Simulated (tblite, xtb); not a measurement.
CHCl3, triplet, at the geometry of the source list (a higher spin typed on purpose: for a closed-shell molecule this is an excited state). Base run: GFN1-xTB run with xtb.

Input for xtb:
```
$ xtb mol.xyz --gfn 1 --uhf 2 --json

# file mol.xyz
5

Cl    -0.80000000     1.48110000    -0.43510000
C      0.00290000     0.00110000     0.11580000
Cl    -0.90250000    -1.42970000    -0.40560000
Cl     1.66890000    -0.06370000    -0.48340000
H      0.03060000     0.01120000     1.20840000
```

Programs used: tblite, xtb; a row that names a program was run with it.

Each row names what was changed in the base input (with any setting that the change needs).

```tsv
change	ΔE vs base (kJ/mol)	dipole (D)	G_solv (kcal/mol)	SCF cycles
base	0.00	1.84	-	10
alpb = hexane	-13.22	1.90	-3.17	10
program = tblite; method = gfn1	0.00	-	-	-
program = tblite; method = gfn1; option = (--guess, eeq)	0.00	-	-	-
etemp = 3000	-53.1	1.58	-	10
etemp = 1000	-9.41	1.71	-	10
alpb = ether	-18.06	1.99	-4.39	10
program = tblite; method = gfn1; option = (--etemp, 2000)	-28.4	-	-	-
```

ALPB and GBSA are two models with their own fitted parameters for each solvent, which aren't always the measured dielectric constant.
